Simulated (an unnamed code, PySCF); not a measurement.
Isomers of C4H8. Gas-phase values, no solvent. One relaxed conformer stands for each flexible species; it need not be the lowest. Strings in code marks are SMILES.

Quantity: electronic energy of isomers of C4H8 relative to `C=C(C)C`, in kcal/mol. The restricted reference of `C=CCC` is unstable towards unrestricted orbitals.

Level 1: frozen-core CCSD(T)/6-31g // PBE0-D3(BJ)/def2-TZVP (unnamed code)
Level 2: BLYP/cc-pVTZ // PBE0-D3(BJ)/def2-TZVP (unnamed code)
Level 3: B3LYP/6-31G* // PBE0-D3(BJ)/def2-TZVP (PySCF)
Level 4: M06-2X/6-31G* // PBE0-D3(BJ)/def2-TZVP (PySCF)

```json
[
 {"species": "`C/C=C\\C`", "level 2": "1.39", "level 3": "1.56", "level 4": "2.08"},
 {"species": "`CC1CC1`", "level 2": "12.5", "level 3": "9.40", "level 4": "4.69"},
 {"species": "`C1CCC1`", "level 2": "13.9", "level 3": "8.65", "level 4": "5.88"},
 {"species": "`C=CCC` (C–C–C–C torsion 120°)", "level 2": "3.42", "level 3": "3.85", "level 4": "4.09"},
 {"species": "`C/C=C/C`", "level 2": "0.06", "level 3": "0.20", "level 4": "0.91"}
]
```

**Question.** What does level 1 give for each?

**Answer.** 
- `C/C=C\C`: 2.56
- `CC1CC1`: 16.4
- `C1CCC1`: 15.0
- `C=CCC` (C–C–C–C torsion 120°): 3.84
- `C/C=C/C`: 1.04
